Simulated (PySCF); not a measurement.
## Worked example for 1-propanethiol: proton affinity at atom S4

Structure: `CCCS` (C3H8S). Optimised structure (Å), atoms numbered from 1:
```
C    -1.5776   -0.1581   -0.0422
C    -0.1090   -0.5387    0.0701
C     0.8215    0.6128   -0.2748
S     2.5902    0.1909   -0.2396
H    -1.8346    0.1520   -1.0678
H    -1.8301    0.6785    0.6290
H    -2.2302   -1.0037    0.2219
H     0.1214   -1.3905   -0.5907
H     0.1117   -0.8834    1.0953
H     0.6377    1.4818    0.3774
H     0.6451    0.9545   -1.3077
H     2.6541   -0.0989    1.0782
```

These are calculated values, ωB97X-D3(BJ)/def2-TZVP in PySCF (grid level 2) at geometries from PBE0-D3(BJ)/def2-SVP. Thermal corrections: PBE0-D3(BJ)/def2-SVP frequencies, unscaled, ideal gas at 298.15 K and 1 bar, quasi-RRHO entropy.

Step: `CCC[SH2+]` → `CCCS` + H⁺.

```
  species  charge  multiplicity       E / Eh
CCC[SH2+]       1             1  -517.789212
     CCCS       0             1  -517.471826
```

Thermal terms, products less reactant: Δ(H − E) = -21.38 kJ/mol, Δ(G − E) = -52.63 kJ/mol (the bare proton has no electronic energy, H = 5/2 RT). 1 Eh = 2625.50 kJ/mol.

**Question.** What are ΔE, ΔH and ΔG of this step?

**Answer.** ΔE = 0.317386 Eh = 833.30 kJ/mol; ΔH = 811.9 kJ/mol; ΔG = 780.7 kJ/mol, all in the gas phase at 298.15 K and 1 bar. The digits show the arithmetic; the method itself can be off by 10 kJ/mol or more.

Cost: 3 timed runs behind this (inputs of 12 to 13 atoms) took 5.2 s to 4.6 min of wall time each, on one thread of Arm Neoverse V2. The hosts were shared with other jobs, which can slow a run.
